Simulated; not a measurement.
Nudged elastic band run: ClH$_{4}$NSi

Input:

```yaml
crystal:
  periodic: [false, false, false]
  atoms:
    - { symbol: Si, position_ang: [0.38976, -0.017316, 0.108689] }
    - { symbol: "N", position_ang: [0.839778, -0.152378, 1.773184] }
    - { symbol: H, position_ang: [0.108306, -0.30871, 2.472524] }
    - { symbol: H, position_ang: [1.552357, 0.481618, 2.145772] }
    - { symbol: H, position_ang: [1.649125, 0.004957, -0.701599] }
    - { symbol: Cl, position_ang: [-0.682781, 1.715697, -0.416539] }
    - { symbol: H, position_ang: [-0.498446, -1.177168, -0.219131] }
basis:
  gaussian: { orbitals: def2-SVP }
hamiltonian:
  xc: pbe
neb:
  order_check: false
  images: 5
  f_tol: 0.5
  max_iterations: 60
  final_atoms:
    - { symbol: Si, position_ang: [-0.04324775, -0.40709297, -0.49991968] }
    - { symbol: "N", position_ang: [1.11912082, -0.06710659, 1.2034634] }
    - { symbol: H, position_ang: [1.16737892, -0.86967218, 1.84914553] }
    - { symbol: H, position_ang: [0.69128879, 0.733732, 1.69568879] }
    - { symbol: H, position_ang: [2.08207063, 0.20231414, 0.95716751] }
    - { symbol: Cl, position_ang: [-0.48319944, 1.73623587, -0.53891366] }
    - { symbol: H, position_ang: [-1.17531298, -0.78171027, 0.4962681] }
  initial_path:
    images:
      - { positions_ang: [[0.38976, -0.017316, 0.108689], [0.839778, -0.152378, 1.773184], [0.108306, -0.30871, 2.472524], [1.552357, 0.481618, 2.145772], [1.649125, 0.004957, -0.701599], [-0.682781, 1.715697, -0.416539], [-0.498446, -1.177168, -0.219131]] }
      - { positions_ang: [[0.2622363, -0.01220779, 0.07098795], [0.93634833, -0.10072017, 1.7404834], [0.15482933, -0.29552083, 2.38073103], [1.70189544, 0.41312551, 2.16817113], [1.64555636, 0.00364063, -0.36657141], [-0.78579319, 1.72158451, -0.51977711], [-0.55697357, -1.18320187, -0.31112499]] }
      - { positions_ang: [[0.13471259, -0.00709957, 0.0332869], [1.03291866, -0.04906233, 1.7077828], [0.20135266, -0.28233167, 2.28893805], [1.85143388, 0.34463303, 2.19057025], [1.64198773, 0.00232427, -0.03154382], [-0.88880537, 1.72747201, -0.62301521], [-0.61550114, -1.18923573, -0.40311897]] }
      - { positions_ang: [[0.00718889, -0.00199136, -0.00441416], [1.12948899, 0.0025955, 1.6750822], [0.24787598, -0.2691425, 2.19714508], [2.00097232, 0.27614054, 2.21296938], [1.63841909, 0.0010079, 0.30348378], [-0.99181756, 1.73335952, -0.72625332], [-0.67402872, -1.1952696, -0.49511296]] }
      - { positions_ang: [[-0.00962332, -0.13702523, -0.16958266], [1.12603294, -0.02063853, 1.51787593], [0.55437696, -0.46931906, 2.08114523], [1.56441114, 0.42867103, 2.04054252], [1.78630294, 0.06810998, 0.52137836], [-0.82227819, 1.7343183, -0.66380676], [-0.84112347, -1.05741649, -0.16465261]] }
      - { positions_ang: [[-0.02643554, -0.2720591, -0.33475117], [1.12257688, -0.04387256, 1.36066967], [0.86087794, -0.66949562, 1.96514538], [1.12784996, 0.58120151, 1.86811565], [1.93418679, 0.13521206, 0.73927293], [-0.65273881, 1.73527709, -0.60136021], [-1.00821822, -0.91956338, 0.16580775]] }
      - { positions_ang: [[-0.04324775, -0.40709297, -0.49991968], [1.11912082, -0.06710659, 1.2034634], [1.16737892, -0.86967218, 1.84914553], [0.69128879, 0.733732, 1.69568879], [2.08207063, 0.20231414, 0.95716751], [-0.48319944, 1.73623587, -0.53891366], [-1.17531298, -0.78171027, 0.4962681]] }
```

Command:

```bash
$ dft run input.yaml --threads 1 --pin off --max-ram 2048MiB --backend cpu --events-out ev --progress --plain --runs-dir out
```

Output, in part (warnings, iteration lines, the closing report on the highest movable image, with atoms numbered from 0):

```
NEB end point (image 0): max|allowed force component| = 1.462e-2 eV/Å (the criterion of neb.relax_end_points is 1.000e-1)
NEB end point (image 6): max|allowed force component| = 1.066e-2 eV/Å (the criterion of neb.relax_end_points is 1.000e-1)
NEB iter   1: max|band force component| = 1.566e1 eV/Å  barrier→ = 7.3696 eV  barrier← = 6.1641 eV  Δτ_max = 0.1962 Å  (195 SCF iters)
NEB iter   2: max|band force component| = 5.159e0 eV/Å  barrier→ = 4.5201 eV  barrier← = 3.3147 eV  Δτ_max = 0.2000 Å  (154 SCF iters)
NEB iter   3: max|band force component| = 2.351e0 eV/Å  barrier→ = 2.8678 eV  barrier← = 1.6624 eV  Δτ_max = 0.1985 Å  (152 SCF iters)
NEB iter   4: max|band force component| = 1.131e0 eV/Å  barrier→ = 2.6759 eV  barrier← = 1.4704 eV  Δτ_max = 0.1975 Å  (150 SCF iters)
NEB iter   5: max|band force component| = 1.049e0 eV/Å  barrier→ = 2.7591 eV  barrier← = 1.5536 eV  Δτ_max = 0.1007 Å  (150 SCF iters)
NEB iter   6: max|band force component| = 9.693e-1 eV/Å  barrier→ = 2.5666 eV  barrier← = 1.3612 eV  Δτ_max = 0.0999 Å  (142 SCF iters)
NEB iter   7: max|band force component| = 6.912e-1 eV/Å  barrier→ = 2.2850 eV  barrier← = 1.0795 eV  Δτ_max = 0.0999 Å  (137 SCF iters)
NEB iter   8: max|band force component| = 6.609e-1 eV/Å  barrier→ = 2.1381 eV  barrier← = 0.9327 eV  Δτ_max = 0.1003 Å  (133 SCF iters)
NEB iter   9: max|band force component| = 7.330e-1 eV/Å  barrier→ = 2.3270 eV  barrier← = 1.1216 eV  Δτ_max = 0.1001 Å  (134 SCF iters)
NEB iter  10: max|band force component| = 1.460e0 eV/Å  barrier→ = 2.4742 eV  barrier← = 1.2688 eV  CI = image 2  Δτ_max = 0.2000 Å  (134 SCF iters)
NEB iter  11: max|band force component| = 1.392e0 eV/Å  barrier→ = 2.8299 eV  barrier← = 1.6245 eV  CI = image 2  Δτ_max = 0.1315 Å  (151 SCF iters)
NEB iter  12: max|band force component| = 5.553e-1 eV/Å  barrier→ = 2.7025 eV  barrier← = 1.4971 eV  CI = image 2  Δτ_max = 0.0669 Å  (133 SCF iters)
NEB iter  13: max|band force component| = 1.943e-1 eV/Å  barrier→ = 2.6800 eV  barrier← = 1.4745 eV  CI = image 2  Δτ_max = 0.0000 Å  (261 SCF iters)
Total energy: -21935.90746193 eV, -806.1297305339 hartree
Atom 0 at     0.318573     0.103677    -0.266528 Å, force     0.046348    -0.051081     0.074478 eV/Å
Atom 1 at     0.933868    -0.091587     1.511766 Å, force     0.010279     0.093340     0.090237 eV/Å
Atom 2 at     0.490964    -0.551554     2.329821 Å, force    -0.026484    -0.072097    -0.074129 eV/Å
Atom 3 at     1.464580     0.728522     1.834519 Å, force     0.050817    -0.027277    -0.015644 eV/Å
Atom 4 at     1.755000    -0.414783     0.425196 Å, force    -0.192466     0.072206    -0.078419 eV/Å
Atom 5 at    -0.932490     1.815590    -0.370967 Å, force     0.038034     0.018002    -0.030486 eV/Å
Atom 6 at    -0.672396    -1.043165    -0.300909 Å, force     0.073472    -0.033093     0.033963 eV/Å
Dipole moment:     0.279214    -0.222954     0.591092 e Å
```

It converged. The threshold of 0.5 eV/Å is loose, so the images may lie well off the minimum-energy path. Neighbouring images differ by up to 1.8 eV, so the band resolves the path poorly. The order of the point at the top wasn't checked. The orbitals stay closed-shell, which can raise the energy where a bond breaks towards radicals; this wasn't checked here.

Final band (atoms are numbered from 1 in the order of the input):

```
image  path coordinate (Å)  energy (eV)  Si1–H5 (Å)  N2–H5 (Å)
    0                 0.00         0.00        1.50       2.61
    1                 0.78         0.86        1.50       2.08
    2                 1.56         2.68        1.68       1.40
    3                 2.28         1.45        2.28       1.04
    4                 2.99         1.24        2.70       1.03
    5                 3.71         1.22        2.69       1.03
    6                 4.43         1.21        2.65       1.03
```

Run time: 110 s on 1 thread of Arm Neoverse V1, on a shared host, peak memory 0.12 GiB.
